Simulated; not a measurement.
Input file:

```yaml
crystal:
  periodic: [false, false, false]
  atoms:
    - {symbol: B, position_ang: [0.000000, 0.000000, 0.000000]}
    - {symbol: B, position_ang: [0.000000, 0.000000, 1.561787]}
basis:
  gaussian: {orbitals: STO-3G}
total_charge: 1
magnetization: {spin_polarized: false, initial_magnetization: 3}
correlation: {method: ccsdt, electrons: outside_noble_gas}
accuracy: high
scf: {lower_state_search: off}
frozen_core: true
```

```sh
$ dft run in.yaml --threads 1 --pin off --events-out ev --progress --plain --max-ram 2393MiB
```

**Question.** One thing in this input was set wrong on purpose, beside settings that are merely unusual. What is the gravest fault, and what does the program do?

**Answer.** Unknown input key. How the run ends: refused.
```
Error: YAML parse error: error: line 13 column 1: unknown field `frozen_core`, expected one of crystal, accuracy, basis, kpoints, hamiltonian, magnetization, projection, total_charge, correlation, batch, efield, external_charges, scf, relax, neb, saddle, md, ramp, phonons, dielectric, real_time, elastic, magnetic_configurations, gw, evaluate, workflow, output, checkpoint, execution
  --> <input>:13:1
   |
11 | accuracy: high
12 | scf: {lower_state_search: off}
13 | frozen_core: true
   | ^ unknown field `frozen_core`, expected one of crystal, accuracy, basis, kpoints, hamiltonian, magnetization, projection, total_charge, correlation, batch, efield, external_charges, scf, relax, neb, saddle, md, ramp, phonons, dielectric, real_time, elastic, magnetic_configurations, gw, evaluate, workflow, output, checkpoint, execution
```

The CCSDT/STO-3G run behind this (2 atoms in its input) lasted 0.04 s of wall time on one thread of Intel Xeon at 2.5 GHz. The host was shared, and the program was a development build.
